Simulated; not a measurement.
Born–Oppenheimer molecular dynamics of C2H4NO (8 atoms, charge -1, multiplicity 1). It starts at the highest image of a converged band. Of that band: Neighbouring images differ by up to 1.4 eV, so the band resolves the path poorly. A vibrational analysis at the climbing image gives one clearly imaginary mode, 1346i cm⁻¹: a first-order saddle point.

Theory: UKS PBE0-D4/def2-SVP.

```
ensemble                      : NVE (velocity Verlet)
time step                     : 0.5 fs
steps asked                   : 200
starting velocities drawn for : 100 K
seed                          : 11813
```

First frame:

```xyz
8
Properties=species:S:1:pos:R:3
C 0.198 1.312 -0.389
O 0.322 -0.167 -0.803
C -0.326 -1.450 0.628
N -0.713 -1.057 1.665
H -0.134 0.589 -1.453
H 1.202 1.662 -0.057
H -0.467 1.334 0.502
H -0.082 -2.222 -0.093
```

**Question.** How far do the bonds stretch over the last three quarters of this one trajectory? (Pairs bonded in most of those frames.)

**Answer.** 
| bond | mean (Å) | spread (Å) | shortest | longest |
| --- | --- | --- | --- | --- |
| C1–O2 | 1.404 | 0.114 | 1.22 | 1.56 |
| C1–H6 | 1.131 | 0.039 | 1.05 | 1.20 |
| C1–H7 | 1.129 | 0.041 | 1.06 | 1.23 |
| O2–C3 | 1.600 | 0.086 | 1.47 | 1.73 |
| C3–N4 | 1.207 | 0.018 | 1.17 | 1.24 |
| C3–H8 | 1.120 | 0.018 | 1.08 | 1.16 |

Mean temperature of the second half: 2030 K. The conserved energy stayed within 2.9 meV per atom of its start (net change -0.91 meV per atom), so there is no drift, though single steps change it by up to 23 meV in the whole system, a sign of fast motions only just resolved. The system heated up, since it started high on the potential surface and ran downhill. A run of 0.1 ps of so small a system gives no equilibrium averages. The orbitals stay closed-shell, which can raise the energy where a bond breaks towards radicals; this wasn't checked here. Limits of this set-up: an anion without diffuse functions, the dipole of an ion depends on the origin.

Time of the run: 6.4 min on 2 threads of Arm Neoverse V1, with other jobs on the host, peak memory 0.18 GiB.
